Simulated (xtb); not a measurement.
# C2H2ClO+ (SMILES [O+]#CCCl) at GFN2-xTB

What is the vertical singlet–triplet gap of C2H2ClO+ at GFN2-xTB? 

The calculation is run with xtb 6.7.1.

4 further runs of the same task are left out: 4 set aside as unsound or not needed.

## Step 1: The structure to begin with

C2H2ClO+ has 6 atoms, charge +1, and is taken as a singlet. As SMILES, `[O+]#CCCl`. The coordinates come from a GFN2-xTB relaxation.

Bond lengths: O1–C2 1.115 Å, C2–C3 1.390 Å, C3–Cl4 1.844 Å, C3–H5 1.099 Å, C3–H6 1.099 Å. Angles: O1–C2–C3 174.9°, C2–C3–Cl4 96.4°, C2–C3–H5 114.4°, C2–C3–H6 114.4°, Cl4–C3–H5 110.5°, Cl4–C3–H6 110.5°, H5–C3–H6 109.9°.

## Step 2: Energy and gradient at GFN2-xTB

Contents of .CHRG:

```
1
```

Contents of .UHF:

```
0
```

Contents of start.xyz:

```xyz
6

O      0.37866    -1.85760     0.75271
C      0.28718    -0.80008     0.41016
C      0.07132     0.48375    -0.07768
Cl    -1.45459     0.08683    -1.03357
H      0.86079     0.85283    -0.74786
H     -0.14336     1.23427     0.69624
```

On the command line:

```
$ xtb start.xyz --grad --json --gfn 2 --parallel 1 > start.out 2> xtb.err
```

Log:

```text
* xtb version 6.7.1
[...]
          :  # basis functions                  24          :
[...]
          :  # electrons                        22          :
[...]
          :  Hamiltonian                  GFN2-xTB          :
[...]
          :  net charge                          1          :
          :  unpaired electrons                  0          :
[...]
   *** convergence criteria satisfied after 13 iterations ***
[...]
         ::                     SUMMARY                     ::
         :::::::::::::::::::::::::::::::::::::::::::::::::::::
         :: total energy             -13.381653655628 Eh    ::
         :: gradient norm              0.000921888442 Eh/a0 ::
         :: HOMO-LUMO gap              2.975029504605 eV    ::
         ::.................................................::
         :: SCC energy               -13.524736567602 Eh    ::
         :: -> isotropic ES            0.146847075064 Eh    ::
         :: -> anisotropic ES         -0.020393112070 Eh    ::
         :: -> anisotropic XC         -0.000486346839 Eh    ::
         :: -> dispersion             -0.002287859884 Eh    ::
         :: repulsion energy           0.143082911974 Eh    ::
         :: add. restraining           0.000000000000 Eh    ::
         :: total charge               1.000000000000 e     ::
         :::::::::::::::::::::::::::::::::::::::::::::::::::::
[...]
        11        2.0000           -0.6519915             -17.7416 (HOMO)
        12                         -0.5426612             -14.7666 (LUMO)
[...]
     #   Z          covCN         q      C6AA      α(0)
     1   8 O        0.856     0.115    13.662     4.956
     2   6 C        2.111     0.353    23.138     7.773
     3   6 C        3.708    -0.034    21.326     6.601
     4  17 Cl       1.156     0.077    96.938    15.063
     5   1 H        0.923     0.244     0.900     1.484
     6   1 H        0.923     0.244     0.900     1.484
[...]
     #   Z sym  total        # sym  WBO       # sym  WBO       # sym  WBO
 ---------------------------------------------------------------------------
     1   8 O    2.724 --     2 C    2.439     4 Cl   0.118
     2   6 C    3.877 --     1 O    2.439     3 C    1.203     4 Cl   0.176
     3   6 C    3.909 --     2 C    1.203     4 Cl   0.890     6 H    0.863
                             5 H    0.863
     4  17 Cl   1.198 --     3 C    0.890     2 C    0.176     1 O    0.118
     5   1 H    0.940 --     3 C    0.863
     6   1 H    0.940 --     3 C    0.863
 ---------------------------------------------------------------------------
[...]
molecular dipole:
                 x           y           z       tot (Debye)
 q only:        0.389       0.007       0.268
   full:       -0.125       0.035      -0.096       0.411
molecular quadrupole (traceless):
[...]
          | TOTAL ENERGY              -13.381653655628 Eh   |
          | GRADIENT NORM               0.000921888442 Eh/α |
          | HOMO-LUMO GAP               2.975029504605 eV   |
           -------------------------------------------------
[...]
```

Standard error:

```text
normal termination of xtb
```

Run time: 0.026 s. Hardware: 1 thread of Intel Xeon 6975P-C (Granite Rapids), shared host.

## Step 3: The triplet

Contents of start.xyz:

```xyz
6

O      0.37866000    -1.85760000     0.75271000
C      0.28718000    -0.80008000     0.41016000
C      0.07132000     0.48375000    -0.07768000
Cl    -1.45459000     0.08683000    -1.03357000
H      0.86079000     0.85283000    -0.74786000
H     -0.14336000     1.23427000     0.69624000
```

On the command line:

```
$ xtb --grad --gfn2 --json -c 1 -u 2 -- start.xyz > xtb.out 2> xtb.err
```

Log (excerpt; [...] marks lines left out):

```text
* xtb version 6.7.1
[...]
          :  # basis functions                  24          :
[...]
          :  # electrons                        22          :
[...]
          :  Hamiltonian                  GFN2-xTB          :
[...]
          :  net charge                          1          :
          :  unpaired electrons                  2          :
[...]
   *** convergence criteria satisfied after 15 iterations ***
[...]
         ::                     SUMMARY                     ::
         :::::::::::::::::::::::::::::::::::::::::::::::::::::
         :: total energy             -13.225302086346 Eh    ::
         :: gradient norm              0.194452544178 Eh/a0 ::
         :: HOMO-LUMO gap              0.816353205708 eV    ::
         ::.................................................::
         :: SCC energy               -13.368384998321 Eh    ::
         :: -> isotropic ES            0.132723336292 Eh    ::
         :: -> anisotropic ES         -0.009090453976 Eh    ::
         :: -> anisotropic XC          0.005045730148 Eh    ::
         :: -> dispersion             -0.002335181894 Eh    ::
         :: repulsion energy           0.143082911974 Eh    ::
         :: add. restraining           0.000000000000 Eh    ::
         :: total charge               1.000000000000 e     ::
         :::::::::::::::::::::::::::::::::::::::::::::::::::::
[...]
        12        1.0000           -0.5153604             -14.0237 (HOMO)
        13        0.0000           -0.4853600             -13.2073 (LUMO)
[...]
molecular dipole:
                 x           y           z       tot (Debye)
 q only:       -0.485       0.605      -0.497
   full:       -0.546       0.693      -0.562       2.659
molecular quadrupole (traceless):
[...]
          | TOTAL ENERGY              -13.225302086346 Eh   |
          | GRADIENT NORM               0.194452544178 Eh/α |
          | HOMO-LUMO GAP               0.816353205708 eV   |
           -------------------------------------------------
[...]
```

Standard error:

```text
normal termination of xtb
```

Run time: 0.026 s. Hardware: 1 thread of Intel Xeon 6975P-C (Granite Rapids), shared host.

## Step 4: What came out

Level: GFN2-xTB.

| quantity | value |
| --- | --- |
| singlet: total energy | -13.38165 Eh |
| singlet: HOMO energy | -17.74 eV |
| singlet: LUMO energy | -14.77 eV |
| singlet: HOMO–LUMO gap | 2.97 eV |
| singlet: dispersion energy | -6.01 kJ/mol |
| singlet: largest force on an atom | 0.034 eV/Å |
| singlet: mean polarisability (D4 model) | 37.4 bohr³ |
| triplet: total energy | -13.22530 Eh |
| triplet: HOMO energy (partly filled) | -14.02 eV |
| triplet: LUMO energy | -13.21 eV |
| triplet: dispersion energy | -6.13 kJ/mol |
| triplet: largest force on an atom | 5.491 eV/Å |
| triplet: mean polarisability (D4 model) | 37.5 bohr³ |
| vertical energy of the triplet above the singlet | 4.255 eV |

What this shows: The method runs without spin polarisation, so open shells lack the exchange term that lowers high spin: such gaps come out too high and can have the wrong sign. At this shape the triplet lies 4.25 eV (411 kJ/mol) above the singlet. Mulliken charges (triplet) run from -0.06 on C3 to +0.34 on Cl4.
